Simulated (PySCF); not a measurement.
Species: nitrosyl chloride, ClNO.
SMILES: `O=NCl`

Method used: PySCF, PBE0-D3(BJ)/def2-SVP geometry optimisation, gas phase.

Masses are those of the commonest isotopes; rigid-rotor values at the optimised geometry. 

Task: Give the principal moments of inertia and the rotational constants in cm⁻¹.

Result: Ia = 5.65, Ib = 87.36, Ic = 93.01 u·Å²; 505379 MHz·u·Å²/I gives 89431, 5785 and 5434 MHz, that is A = 2.98309, B = 0.19297, C = 0.18125 cm⁻¹.

Task: Classify the top.

Result: A near-prolate asymmetric top. Ray's parameter κ = (2B − A − C)/(A − C) = -0.992; −1 is the prolate and +1 the oblate limit.

Task: Give the coordinates in the principal-axis frame, origin at the centre of mass.

Result: The sense of each axis is arbitrary; atoms in the order of the calculation.
| atom | mass (u) | a (Å) | b (Å) | c (Å) |
| --- | --- | --- | --- | --- |
| O1 | 15.995 | -1.570 | -0.327 | 0.000 |
| N2 | 14.003 | -0.824 | 0.522 | 0.000 |
| Cl3 | 34.969 | 1.048 | -0.060 | 0.000 |

Task: Which lines would a microwave search look for?

Result: The dipole components are |μa| = 1.66 D, |μb| = 0.10 D, |μc| = 0.00 D; the mirror of this Cs structure is the ab plane, so μc vanishes by symmetry and there are no c-type lines. Intensities carry the squares of the components, which stand as 1.00 : 0.00 (a : b). Some lines, for components of 0.1 D or more:

```csv
type,branch,"J(Ka,Kc)",MHz,lower level (cm⁻¹)
a,Q,"1(1,0) ← 1(1,1)",351,3.164
a,Q,"2(1,1) ← 2(1,2)",1054,3.901
a,Q,"3(1,2) ← 3(1,3)",2109,5.006
a,Q,"4(1,3) ← 4(1,4)",3515,6.479
a,R,"1(0,1) ← 0(0,0)",11219,0.000
a,R,"2(1,2) ← 1(1,1)",22086,3.164
a,R,"2(0,2) ← 1(0,1)",22436,0.374
a,R,"2(1,1) ← 1(1,0)",22789,3.176
a,R,"3(1,3) ← 2(1,2)",33128,3.901
a,R,"3(0,3) ← 2(0,2)",33652,1.123
a,R,"3(2,2) ← 2(2,1)",33656,12.307
a,R,"3(2,1) ← 2(2,0)",33661,12.307
a,R,"3(1,2) ← 2(1,1)",34183,3.936
a,R,"4(1,4) ← 3(1,3)",44170,5.006
a,R,"4(0,4) ← 3(0,3)",44864,2.245
a,R,"4(2,3) ← 3(2,2)",44874,13.429
a,R,"4(3,2) ← 3(3,1)",44877,27.409
a,R,"4(3,1) ← 3(3,0)",44877,27.409
a,R,"4(2,2) ← 3(2,1)",44885,13.429
a,R,"4(1,3) ← 3(1,2)",45576,5.076
```

Task: Estimate the classical rotational partition function at 25 K and 100 K.

Result: Point group Cs, symmetry number σ = 1; q = (√π/σ)·√((kT/h)³/(ABC)), k/h = 20836.6 MHz/K: 397 at 25 K, 3180 at 100 K.

No PBE0-D3(BJ)/def2-SVP frequencies stand behind this structure, so it isn't proved a minimum. Zero-point vibration and centrifugal distortion are left out. Quadrupole hyperfine structure (14N, 35Cl) is left out.

Run time: the PBE0-D3(BJ)/def2-SVP geometry optimisation behind this (3 atoms in its input) took 3.1 s of wall time on one thread of Arm Neoverse V1, with a peak memory of 0.26 GiB. The host was shared, so the time is rough.
